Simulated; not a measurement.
Breaking the P1–P2 bond in P2 (multiplicity 1 held). Energies count from the point at 1.889 Å.


Unrestricted levels (U-) break spin symmetry where that is lower. Active spaces are followed from rest. Curves can end on different states.

Frozen-core correlation.

The values were computed with an electronic-structure code.

Energies in eV.

```
R (Å)  U-HF/cc-pV(T+d)Z  U-B3LYP/cc-pV(T+d)Z  U-wB97X-V/cc-pV(T+d)Z  U-SCS-MP2/cc-pV(T+d)Z  U-CCSD(T)/cc-pV(T+d)Z  FIC-MRCISD+Q on CASSCF(10,8)/cc-pV(T+d)Z
-----  ----------------  -------------------  ---------------------  ---------------------  ---------------------  ----------------------------------------
1.512              4.82                 4.97                   4.71                   4.39                   5.25                                      5.34
1.701              0.84                 0.90                   0.73                   0.14                   0.99                                      1.06
1.889              0.00                 0.00                   0.00                   0.00                   0.00                                      0.00
2.078              0.10                 0.51                   0.73                   0.75                   0.47                                      0.34
2.267              0.55                 1.51                   1.76                   1.49                   1.46                                      1.18
2.551              1.31                 2.78                   3.06                   2.53                   2.80                                      2.52
2.834              1.70                 3.71                   4.00                   3.29                   3.66                                      3.49
3.307              1.83                 4.55                   4.73                   3.70                   4.28                                      4.24
3.779              1.84                 4.86                   4.97                   3.81                   4.43                                      4.45
4.346              1.84                 4.98                   5.06                   3.85                   4.47                                      4.52
5.102              1.84                 5.01                   5.10                   3.86                   4.49                                      4.55
6.046              1.84                 5.02                   5.11                   3.87                   4.50                                      4.55
7.558              1.84                 5.02                   5.11                   3.87                   4.50                                      4.55
```

Doubts at one or more of the structures used: a spin-contaminated determinant (U-HF/cc-pV(T+d)Z, U-B3LYP/cc-pV(T+d)Z, U-wB97X-V/cc-pV(T+d)Z, U-SCS-MP2/cc-pV(T+d)Z, U-CCSD(T)/cc-pV(T+d)Z); T1 above 0.05 (U-CCSD(T)/cc-pV(T+d)Z); the program's own flag: large difference (U-CCSD(T)/cc-pV(T+d)Z).
